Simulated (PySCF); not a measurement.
# C4H12N2 (1,2-butanediamine) at 6 levels

Aim: a comparison of 6 runs (HF/3-21G, B3LYP/6-31G*, BHLYP/6-31G*, CAM-B3LYP/6-31G*, M06-L/6-31G*, wB97X/6-31G*) of C4H12N2 (1,2-butanediamine). 

Program for the calculation: PySCF 2.14.0.

1 further run of the same task is left out (set aside as unsound or not needed).

## 1. The system as given

C4H12N2: 18 atoms, total charge 0, spin state singlet. As SMILES, `CCC(N)CN`. One bond was lengthened or shortened from a relaxed shape.

Some bond lengths: C1–C2 1.523 Å, C2–C3 1.530 Å, C3–N4 1.456 Å, C3–C5 1.781 Å, C5–N6 1.452 Å, C1–H7 1.087 Å, C1–H8 1.086 Å, C1–H9 1.087 Å, C2–H10 1.093 Å, C2–H11 1.092 Å, C3–H12 1.098 Å, N4–H13 1.014 Å, N4–H14 1.015 Å, C5–H15 1.095 Å, C5–H16 1.093 Å, N6–H17 1.015 Å. Some angles: C1–C2–C3 111.8°, C2–C3–N4 109.0°, C2–C3–C5 110.4°, N4–C3–C5 113.3°, C3–C5–N6 115.2°, C1–C2–H10 109.5°, C1–C2–H11 109.9°, C3–C2–H10 108.7°, C3–C2–H11 109.1°, C2–C1–H7 110.5°.

## 2. A single-point energy at HF/3-21G (run 1)

job.py

```python
from pyscf import gto, scf

mol = gto.M(
    atom='''
C     -2.132635     4.415867    -0.254009
C     -2.107899     1.619714     0.430317
C      0.314277     0.318128    -0.466037
N      2.472287     1.492498     0.771998
C      0.125497    -3.001906     0.056295
N      2.256843    -4.455294    -0.879176
H     -3.794555     5.335011     0.530435
H     -0.448927     5.326091     0.487538
H     -2.154499     4.654615    -2.294781
H     -2.250989     1.409936     2.479498
H     -3.734008     0.674209    -0.416942
H      0.544861     0.652175    -2.501744
H      4.114157     0.714725     0.160370
H      2.362418     1.224516     2.668735
H     -0.028251    -3.360349     2.088525
H     -1.574350    -3.739296    -0.855271
H      2.444417    -4.212691    -2.772814
H      3.886808    -3.872370    -0.050305
''',
    unit='bohr',
    basis='3-21g',
    verbose=4,
    max_memory=1860,
    charge=0,
)

calc0 = scf.RHF(mol)
calc0.conv_tol = 1e-10
calc0.kernel()
if not calc0.converged:
    calc0 = calc0.newton().run(calc0.mo_coeff, calc0.mo_occ)

energy = calc0.e_tot
print(f'total energy: {energy:.8f} hartree')
```

The run is started by

```sh
OMP_NUM_THREADS=1 python job.py
```

The program printed:

```text
PySCF version 2.14.0

[... 72 lines left out ...]
converged SCF energy = -265.83603293994
total energy: -265.83603294 hartree
```

It took 1.6 s on 1 thread of Intel Xeon at 2.70GHz, shared host; peak memory 0.14 GiB.

## 3. The energy at B3LYP/6-31G(d) (spherical functions) (run 2)

calc.py

```python
from pyscf import gto, dft

mol = gto.M(
    atom=[
    ('C', (-1.128542, 2.336776, -0.134416)),
    ('C', (-1.115452, 0.857116, 0.227714)),
    ('C', (0.166308, 0.168346, -0.246616)),
    ('N', (1.308278, 0.789796, 0.408524)),
    ('C', (0.066410, -1.588540, 0.029790)),
    ('N', (1.194270, -2.357640, -0.465240)),
    ('H', (-2.007992, 2.823166, 0.280694)),
    ('H', (-0.237562, 2.818446, 0.257994)),
    ('H', (-1.140112, 2.463116, -1.214346)),
    ('H', (-1.191172, 0.746106, 1.312094)),
    ('H', (-1.975952, 0.356776, -0.220636)),
    ('H', (0.288328, 0.345116, -1.323866)),
    ('H', (2.177118, 0.378216, 0.084864)),
    ('H', (1.250138, 0.647986, 1.412234)),
    ('H', (-0.014950, -1.778220, 1.105200)),
    ('H', (-0.833110, -1.978750, -0.452590)),
    ('H', (1.293530, -2.229260, -1.467310)),
    ('H', (2.056810, -2.049170, -0.026620)),
],
    verbose=3,
    basis='6-31g*',
    max_memory=1860,
)

mf = dft.RKS(mol)
mf.xc = 'b3lyp'
mf.conv_tol = 1e-10
mf.grids.level = 5
mf.kernel()
if not mf.converged:
    mf = mf.newton().run(mf.mo_coeff, mf.mo_occ)

etot = mf.e_tot
print('Final energy', etot)
```

The run is started by

```sh
OMP_NUM_THREADS=1 python calc.py
```

The program printed:

```text
converged SCF energy = -269.119385914888
Final energy -269.11938591488763
```

Wall time 64 s (1 thread of Intel Xeon at 2.70GHz, shared host); peak memory 0.59 GiB.

Runs 3 to 5 aren't shown in full; the table further down has their settings and results.

## 4. The energy at wB97X/6-31G(d) (spherical functions) (run 6)

mol.xyz

```xyz
18
C4H12N2
C     -1.128542     2.336776    -0.134416
C     -1.115452     0.857116     0.227714
C      0.166308     0.168346    -0.246616
N      1.308278     0.789796     0.408524
C      0.066410    -1.588540     0.029790
N      1.194270    -2.357640    -0.465240
H     -2.007992     2.823166     0.280694
H     -0.237562     2.818446     0.257994
H     -1.140112     2.463116    -1.214346
H     -1.191172     0.746106     1.312094
H     -1.975952     0.356776    -0.220636
H      0.288328     0.345116    -1.323866
H      2.177118     0.378216     0.084864
H      1.250138     0.647986     1.412234
H     -0.014950    -1.778220     1.105200
H     -0.833110    -1.978750    -0.452590
H      1.293530    -2.229260    -1.467310
H      2.056810    -2.049170    -0.026620
```

job.py

```python
from pyscf import gto, dft

system = gto.Mole()
system.atom = 'mol.xyz'
system.basis = '6-31g*'
system.spin = 0
system.charge = 0
system.verbose = 3
system.max_memory = 1860
system.build()

mf = dft.RKS(system)
mf.xc = 'wb97x'
mf.conv_tol = 1e-10
mf.grids.level = 5
mf.kernel()
if not mf.converged:
    mf = mf.newton().run(mf.mo_coeff, mf.mo_occ)

e_tot = mf.e_tot
print('Final energy', e_tot)
```

The run is started by

```sh
OMP_NUM_THREADS=1 python job.py
```

The program printed:

```text
converged SCF energy = -269.049748579893
Final energy -269.04974857989293
```

Wall time 90 s (1 thread of Intel Xeon at 2.70GHz, shared host); peak memory 0.59 GiB.

## 5. The series

```
run                                   level  integration grid  energy (Eh)  dipole moment (D)  HOMO energy (eV)  LUMO energy (eV)  wall time
  1                                HF/3-21G                 –  -265.836033               0.53             -8.87              6.47      1.6 s
  2      B3LYP/6-31G* (spherical functions)                 5  -269.119386               0.65             -5.51              1.73       64 s
  3      BHLYP/6-31G* (spherical functions)                 5  -268.941257               0.59             -7.08              2.94       58 s
  4  CAM-B3LYP/6-31G* (spherical functions)                 5  -268.963562               0.63             -7.12              3.06       79 s
  5      M06-L/6-31G* (spherical functions)                 5  -269.070761               0.75             -4.71              1.95    1.7 min
  6      wB97X/6-31G* (spherical functions)                 5  -269.049749               0.62             -8.16              4.29       90 s
```

## 6. Results

| quantity | value |
| --- | --- |
| run 6: total energy | -269.04975 Eh |
| run 6: dipole moment | 0.62 D |
| run 6: HOMO energy | -8.16 eV |
| run 6: LUMO energy | 4.29 eV |
| run 6: HOMO–LUMO gap | 12.46 eV |

**Reading.** The dipole moment (its size) runs from 0.53 D (HF/3-21G) to 0.75 D (M06-L/6-31G*). The two ends differ in method and basis. The HOMO–LUMO gap runs from 6.66 eV (M06-L/6-31G*) to 15.34 eV (HF/3-21G). Totals of different functionals can't be ranked against each other. All runs together took 6.6 min, the longest 1.7 min.
